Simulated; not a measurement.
Input file:

```yaml
crystal:
  periodic: [false, false, false]
  atoms:
    - { symbol: Si, position_ang: [0.743733, 0.195168, -0.315236] }
    - { symbol: H, position_ang: [1.276791, 0.570313, 1.030042] }
    - { symbol: H, position_ang: [1.786207, -0.55055, -1.084913] }
    - { symbol: H, position_ang: [0.334349, 1.420764, -1.064757] }
    - { symbol: F, position_ang: [-0.558182, -0.776877, -0.122398] }
    - { symbol: S, position_ang: [-3.830034, -0.25895, 1.333496] }
    - { symbol: H, position_ang: [-2.652878, -0.584761, 0.729373] }
    - { symbol: H, position_ang: [-3.535484, -0.993906, 2.442095] }
basis:
  gaussian: { orbitals: "6-31G*" }
hamiltonian:
  xc: blyp
neb:
  order_check: false
  images: 5
  f_tol: 0.03
  max_iterations: 60
  final_atoms:
    - { symbol: Si, position_ang: [-0.50710981, -0.06238831, -1.02845491] }
    - { symbol: H, position_ang: [-0.01657332, 0.49699151, 4.36036991] }
    - { symbol: H, position_ang: [0.3746033, -1.10204685, -0.42204678] }
    - { symbol: H, position_ang: [-0.08198674, 1.32756119, -0.70154505] }
    - { symbol: F, position_ang: [-0.45641312, -0.2747314, -2.64132953] }
    - { symbol: S, position_ang: [-2.50496178, -0.20580602, -0.21909135] }
    - { symbol: H, position_ang: [-2.61989759, -1.56026269, -0.33300638] }
    - { symbol: H, position_ang: [-0.62315895, 0.40188357, 3.93280608] }
  initial_path:
    images:
      - { positions_ang: [[0.743733, 0.195168, -0.315236], [1.276791, 0.570313, 1.030042], [1.786207, -0.55055, -1.084913], [0.334349, 1.420764, -1.064757], [-0.558182, -0.776877, -0.122398], [-3.830034, -0.25895, 1.333496], [-2.652878, -0.584761, 0.729373], [-3.535484, -0.993906, 2.442095]] }
      - { positions_ang: [[0.49574019, 0.11232978, -0.21486328], [0.85956711, 0.38471872, 1.28485079], [1.64679726, -0.41333931, -0.89551618], [0.0109135, 1.33104477, -0.88861743], [-0.6450148, -0.96161285, -0.24336736], [-3.32698437, -0.14265051, 1.15214266], [-2.8116013, -0.64762796, 0.49960668], [-2.66491559, -0.64166163, 2.25346611]] }
      - { positions_ang: [[0.24774738, 0.02949156, -0.11449056], [0.44234323, 0.19912444, 1.53965959], [1.50738752, -0.27612863, -0.70611936], [-0.312522, 1.24132553, -0.71247787], [-0.73184759, -1.1463487, -0.36433671], [-2.82393474, -0.02635102, 0.97078932], [-2.9703246, -0.71049493, 0.26984036], [-1.79434719, -0.28941726, 2.06483723]] }
      - { positions_ang: [[-0.00024543, -0.05334666, -0.01411784], [0.02511934, 0.01353015, 1.79446838], [1.36797778, -0.13891794, -0.51672254], [-0.63595751, 1.1516063, -0.5363383], [-0.81868039, -1.33108455, -0.48530607], [-2.32088511, 0.08994848, 0.78943599], [-3.1290479, -0.77336189, 0.04007404], [-0.92377878, 0.06282712, 1.87620834]] }
      - { positions_ang: [[-0.16920023, -0.05636055, -0.35223019], [0.01122178, 0.17468394, 2.64976889], [1.03685295, -0.45996091, -0.48516395], [-0.45130058, 1.21025793, -0.59140722], [-0.69792463, -0.97896683, -1.20398056], [-2.382244, -0.00863636, 0.45326021], [-2.95933113, -1.03566216, -0.0842861], [-0.82357217, 0.17584593, 2.56174092]] }
      - { positions_ang: [[-0.33815502, -0.05937443, -0.69034255], [-0.00267577, 0.33583773, 3.5050694], [0.70572813, -0.78100388, -0.45360537], [-0.26664366, 1.26890956, -0.64647613], [-0.57716888, -0.62684912, -1.92265504], [-2.44360289, -0.10722119, 0.11708443], [-2.78961436, -1.29796242, -0.20864624], [-0.72336556, 0.28886475, 3.2472735]] }
      - { positions_ang: [[-0.50710981, -0.06238831, -1.02845491], [-0.01657332, 0.49699151, 4.36036991], [0.3746033, -1.10204685, -0.42204678], [-0.08198674, 1.32756119, -0.70154505], [-0.45641312, -0.2747314, -2.64132953], [-2.50496178, -0.20580602, -0.21909135], [-2.61989759, -1.56026269, -0.33300638], [-0.62315895, 0.40188357, 3.93280608]] }
```

Run as:

```bash
$ dft run input.yaml --threads 1 --pin off --max-ram 2048MiB --backend cpu --events-out ev --progress --plain --runs-dir out
```

Hardware: 1 thread of Arm Neoverse V1, with other jobs on the host.

Problem. Roughly how long does this run take, and how much memory?

Solution. 3.4 min, with a peak of 0.11 GiB, for 25 band iterations.
